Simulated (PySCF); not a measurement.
An unknown is described by computed data only.

Elements present: C, H, N and O. Monoisotopic mass: 87.0684 u.

| Property | Result |
| --- | --- |
| Dipole | 4.19 D [B97-2/pcSseg-2] |
| Rotational structure | rotational constants A, B, C: 6.773, 2.309, 1.943 GHz [PBE0-D3(BJ)/def2-TZVP] |
| 13C NMR | chemical shifts (computed TMS as zero) by class: 165.1 (1 C), 47.8 (1 C), 28.1 (1 C), 15.8 (1 C) ppm [GIAO B97-2/pcSseg-2] |
| 1H NMR | chemical shifts (computed TMS as zero) by class: 8.19 (1 H), 3.21 (2 H), 2.89 (3 H), 1.10 (3 H) ppm [GIAO B97-2/pcSseg-2] |
| NMR, other nuclei | isotropic shieldings of nuclei other than C and H, by class: 126 (1 N), -64 (1 O) ppm [GIAO B97-2/pcSseg-2] |

Gas-phase values; electronic properties from PySCF, density fitting. Levels stand in brackets. Geometry: PBE0-D3(BJ)/def2-TZVP, one conformer, isolated molecule. NMR values are class means; diastereotopic atoms form classes of their own.

**Question.** Which formula fits the mass and the elements?

**Answer.** C4H9NO (calculated 87.0684). No other formula that holds each of these elements comes within 0.0003 u with a fitting electron parity and a possible valence count.

**Question.** What is the compound? Reason from the data.

**Answer.** Numbering: `[CH3:1][CH2:2][N:3]([CH3:4])[CH:5]=[O:6]`. Its formula, C4H9NO, gives 1 degree of unsaturation: 0 rings and 1 π bond in the structure found. 4 carbons fall into 4 classes; from least to most shielded: amide carbonyl carbon [C5] (165.1 ppm), sp3 carbon bound to nitrogen [C2] (47.8 ppm), N-methyl carbon [C4] (28.1 ppm), methyl carbon [C1] (15.8 ppm). Hydrogen classes from least to most shielded: 1 H on an amide carbonyl carbon, C5 (8.19 ppm), 2 H on an sp3 carbon bound to nitrogen, C2 (3.21 ppm, a mean of values up to 0.5 ppm apart in this geometry), 3 H on an N-methyl carbon, C4 (2.89 ppm, a mean of values up to 2.7 ppm apart in this geometry), 3 H on a methyl carbon, C1 (1.10 ppm, a mean of values up to 0.8 ppm apart in this geometry). The other shieldings belong to: 126 ppm, amide nitrogen [N3]; -64 ppm, amide oxygen [O6]. The optimised geometry has point group C1 and is an asymmetric top. Structure: `CCN(C)C=O` (methyl ethyl formamide). Computed isomers that give other values at the same levels: `CCC(=O)NC` (13C chemical shifts (computed TMS as zero) by class: 176.0 (1 C), 31.2 (1 C), 26.0 (1 C), 10.6 (1 C) ppm); `CCNC(C)=O` (13C chemical shifts (computed TMS as zero) by class: 173.0 (1 C), 38.8 (1 C), 24.2 (1 C), 17.6 (1 C) ppm); `CC(=O)N(C)C` (13C chemical shifts (computed TMS as zero) by class: 172.7 (1 C), 38.8 (1 C), 33.9 (1 C), 23.6 (1 C) ppm). The assignments are read from this structure; whether some other isomer fits the data as well wasn't checked.

Conformer computed: `[CH3:1][CH2:2][N:3]([CH3:4])[CH:5]=[O:6]`: C1–C2–N3–C4 -70°, C2–N3–C5–O6 -179°.

Wall times with 15 atoms in the input: B97-2/pcSseg-2 NMR shielding (4 runs), 29 to 49 s each; PBE0-D3(BJ)/def2-TZVP geometry optimisation, 4.1 min. They ran on one thread of various AMD EPYC and Arm Neoverse processors. The times give a sense of scale, and aren't a controlled comparison. The hosts were shared, so the times are rough.
